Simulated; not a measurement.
**A basis-limit estimate, worked out**

An elementary step of CH$_{4}$FNOS, singlet (CH₃NOS ([NH2][C]([O])[SH]) + HF → CH₃NOS ([NH2][C]([OH])[S]) + HF; bonds formed: H1–F7, O5–H6; bonds broken: H1–S2, H6–F7). “Start” is the structure reached by relaxing down from the saddle towards the reactants; PBE0-D4/def2-TZVP structures. The saddle:

```csv
atom,x (Å),y (Å),z (Å)
H1,-1.8461,-0.1977,0.5077
S2,-1.2080,1.0680,-0.0261
C3,0.2664,0.1822,-0.1193
N4,1.3637,0.7878,-0.5672
O5,0.3618,-1.0347,0.2216
H6,-0.6719,-1.3887,0.5789
F7,-1.8286,-1.4335,0.8735
H8,1.3405,1.7501,-0.8494
H9,2.2222,0.2665,-0.6197
```

Basis: def2-TZVPP and def2-QZVPP; cores frozen in the correlated methods.

Energies in eV:

| quantity | saddle | start |
| --- | --- | --- |
| Hartree–Fock, triple zeta (X = 3) | -18139.16978 | -18140.09183 |
| Hartree–Fock, quadruple zeta (X = 4) | -18139.79327 | -18140.72644 |
| MP2 correlation, X = 3 | -29.07780 | -28.58422 |
| MP2 correlation, X = 4 | -31.44375 | -30.94251 |
| CCSD(T) correlation, X = 3 | -30.82594 | -30.39287 |

(1) Work out the barrier at the basis limit: extrapolate Hartree–Fock as E(X) = E∞ + A exp(−7.88 √X) and the MP2 correlation as E(X) = E∞ + B X^−2.97 (the exponents that Neese and Valeev fitted for def2-TZVPP and QZVPP), then add CCSD(T) − MP2 in triple zeta.

The T1 diagnostic stays at or below 0.016.

Answers

(1) Each step is linear, so take the differences first (saddle − start): Hartree–Fock 0.92205 (X = 3) and 0.93317 (X = 4); MP2 correlation -0.49358 and -0.50124; CCSD(T) correlation -0.43307.
Two points give E∞ = E(4) + w [E(4) − E(3)], with w = 1/(exp(7.88 (2 − √3)) − 1) = 0.1377 for Hartree–Fock and w = 1/((4/3)^2.97 − 1) = 0.7407 for the correlation.
Hartree–Fock: 0.93317 + 0.1377 × 0.01112 = 0.9347 eV.
MP2 correlation: -0.50124 + 0.7407 × (-0.00766) = -0.5069 eV.
CCSD(T) − MP2: -0.43307 − (-0.49358) = 0.0605 eV.
Sum: 0.9347 + (-0.5069) + 0.0605 = 0.4883 eV, or 11.26 kcal/mol. Plain CCSD(T) in triple zeta gives 0.4890 eV, so the larger basis shifts the result by -0.0007 eV.

Labels in which every atom is bracketed show which atoms are joined, not bond orders.

For scale, one of the runs: CCSD(T)/def2-TZVPP, 222 basis functions, launched by `dft run in.yaml --threads 4 --pin off --events-out ev --progress --plain --max-ram 9574MiB`. Hardware: 4 CPU threads of an Arm Neoverse V1, shared host. Wall time 2.4 min; peak host memory 3.7 GiB.
